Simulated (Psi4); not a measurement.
# C2H2P− (SMILES C#C[PH-]): SCAN/def2-TZVPD (density fitting with cc-pvdz-jkfit, sweep point 2)

What is the vertical ionisation energy of C2H2P− at SCAN/def2-TZVPD (density fitting with cc-pvdz-jkfit, sweep point 2)? 

The calculation is run with Psi4 1.11.

3 further runs of the same task are left out: 3 that didn't finish.

## (1) Starting point

The species is C2H2P− (5 atoms), meant as a singlet with charge -1. SMILES: `C#C[PH-]`. Geometry: relaxed at GFN2-xTB.

Bond lengths: C1–C2 1.210 Å, C2–P3 1.731 Å, C1–H4 1.053 Å, P3–H5 1.378 Å. Angles: C1–C2–P3 173.9°, C2–C1–H4 176.8°, C2–P3–H5 93.2°.

## (2) A single-point energy at SCAN/def2-TZVPD (density fitting with cc-pvdz-jkfit, sweep point 2)

File calc.in:

```
memory 1600 MB

molecule mol {
  -1 1
  C     -1.110730    -0.608500    -0.001080
  C      0.025550    -0.199150     0.075260
  P      1.691230     0.230500     0.271370
  H     -2.112640    -0.917420    -0.100660
  H      1.506590     1.494580    -0.244890
  symmetry c1
}

set {
  basis                def2-TZVPD
  reference            rks
  puream               true
  scf_type             df
  dft_radial_points    99
  dft_spherical_points 590
  df_basis_scf         cc-pvdz-jkfit
}

energy('scan')
print_variables()
```

On the command line:

```
$ psi4 -n 1 calc.in calc.out
```

calc.out:

```text
[...]
  Running in c1 symmetry.
[...]
  Nuclear repulsion =   74.092676251280196
[...]
  Multiplicity = 1
[...]
  Nalpha       = 15
  Nbeta        = 15
[...]
    Number of basis functions: 135
[...]
   @DF-RKS iter   1:  -418.19613323760842   -6.88336e-02   7.28251e-03 DIIS/ADIIS
[...]
   @DF-RKS iter  11:  -418.73319121501834   -2.31697e-08   2.77313e-07 DIIS
[...]
    Orbital Energies [Eh]
    ---------------------
    Doubly Occupied:
       1A    -76.527546     2A     -9.838608     3A     -9.814800
       4A     -6.219504     5A     -4.367196     6A     -4.363171
       7A     -4.359444     8A     -0.519074     9A     -0.386561
      10A     -0.298657    11A     -0.172053    12A     -0.093430
      13A     -0.082043    14A     -0.032068    15A      0.046906
[...]
  @DF-RKS Final Energy:  -418.73319121501834
   => Energetics <=
    Nuclear Repulsion Energy =             74.0926762512801957
    One-Electron Energy =                -729.1956750953247592
    Two-Electron Energy =                 271.3672395980429997
    DFT Exchange-Correlation Energy =     -34.9974319690167377
    Empirical Dispersion Energy =           0.0000000000000000
    VV10 Nonlocal Energy =                  0.0000000000000000
    Total Energy =                       -418.7331912150183371
[...]
 Multipole Moments:
 ------------------------------------------------------------------------------------
     Multipole            Electronic (a.u.)      Nuclear  (a.u.)        Total (a.u.)
 ------------------------------------------------------------------------------------
 L = 1.  Multiply by 2.5417464519 to convert [e a0] to [Debye]
 Dipole X            :          2.1913473           -2.7734826           -0.5821353
 Dipole Y            :         -0.3876379            0.3620123           -0.0256256
 Dipole Z            :          0.6094371           -0.7235352           -0.1140981
 Magnitude           :                                                    0.5937647
[...]
```

Wall time 22 s (1 thread of AMD EPYC 9R45 (Zen 5), shared host); peak memory 1.1 GiB.

## (3) Doublet neutral C2H2P

File job.inp:

```
memory 1600 MB

molecule m {
  0 2
  C     -1.110730    -0.608500    -0.001080
  C      0.025550    -0.199150     0.075260
  P      1.691230     0.230500     0.271370
  H     -2.112640    -0.917420    -0.100660
  H      1.506590     1.494580    -0.244890
  units angstrom
  symmetry c1
}

set basis def2-TZVPD
set reference uks
set puream true
set scf_type df
set dft_radial_points 99
set dft_spherical_points 590
set df_basis_scf cc-pvdz-jkfit
set maxiter 150

E, wfn = energy("scan", return_wfn=True)
```

On the command line:

```
$ psi4 -i job.inp -o job.out -n 1
```

job.out:

```text
[...]
  Running in c1 symmetry.
[...]
  Nuclear repulsion =   74.092676251280196
[...]
  Multiplicity = 2
[...]
  Nalpha       = 15
  Nbeta        = 14
[...]
    Number of basis functions: 135
[...]
   @DF-UKS iter   1:  -418.30217015847018   -1.74871e-01   6.26527e-03 DIIS/ADIIS
[...]
   @DF-UKS iter  13:  -418.68519196641364   -8.49622e-08   6.71234e-07 DIIS
[...]
   @S^2 Observed:                7.828297080E-01
[...]
    Orbital Energies [Eh]
    ---------------------
    Alpha Occupied:
       1A    -76.799846     2A    -10.055416     3A    -10.053017
       4A     -6.488716     5A     -4.637856     6A     -4.634869
       7A     -4.630473     8A     -0.746495     9A     -0.637055
      10A     -0.516449    11A     -0.407309    12A     -0.324317
      13A     -0.314282    14A     -0.259502    15A     -0.220570
    Alpha Virtual:
      16A     -0.026605    17A     -0.000315    18A      0.014435
      19A      0.025533    20A      0.049170    21A      0.064999
      22A      0.098475    23A      0.102913    24A      0.130892
      25A      0.139598    26A      0.142319    27A      0.162900
[...]
  @DF-UKS Final Energy:  -418.68519196641364
   => Energetics <=
    Nuclear Repulsion Energy =             74.0926762512801957
    One-Electron Energy =                -722.1605319050040634
    Two-Electron Energy =                 264.1568781307828431
    DFT Exchange-Correlation Energy =     -34.7742144434726086
    Empirical Dispersion Energy =           0.0000000000000000
    VV10 Nonlocal Energy =                  0.0000000000000000
    Total Energy =                       -418.6851919664136403
[...]
 Multipole Moments:
 ------------------------------------------------------------------------------------
     Multipole            Electronic (a.u.)      Nuclear  (a.u.)        Total (a.u.)
 ------------------------------------------------------------------------------------
 L = 1.  Multiply by 2.5417464519 to convert [e a0] to [Debye]
 Dipole X            :          2.4341862           -2.7734826           -0.3392963
 Dipole Y            :         -0.2627381            0.3620123            0.0992742
 Dipole Z            :          0.6146326           -0.7235352           -0.1089027
 Magnitude           :                                                    0.3699150
[...]
```

It took 45 s on 1 thread of AMD EPYC 9R45 (Zen 5), shared host; peak memory 1.1 GiB.

## (4) What came out

At SCAN/def2-TZVPD (density fitting with cc-pvdz-jkfit, sweep point 2):

```
                                                             quantity          value
                                         singlet C2H2P−: total energy  -418.73319 Eh
                                          singlet C2H2P−: HOMO energy        1.28 eV
                                          singlet C2H2P−: LUMO energy        4.38 eV
singlet C2H2P−: HOMO–LUMO gap (to an unbound level, set by the basis)        3.10 eV
                                  doublet neutral C2H2P: total energy  -418.68519 Eh
                                 doublet neutral C2H2P: dipole moment         0.94 D
            doublet neutral C2H2P: HOMO energy (highest over α and β)       -6.00 eV
             doublet neutral C2H2P: LUMO energy (lowest over α and β)       -3.84 eV
                                          doublet neutral C2H2P: ⟨S²⟩          0.783
                  vertical detachment energy (to the doublet neutral)       1.306 eV
```

**Reading.** The vertical ionisation energy comes to 1.31 eV (30 kcal/mol). The negative HOMO energy of the first species, -1.28 eV, lies 2.58 eV below that difference. The HOMO (singlet C2H2P−) lies at positive energy, 1.28 eV, as semi-local functionals often give for anions; only total energies tell whether the electron is bound.
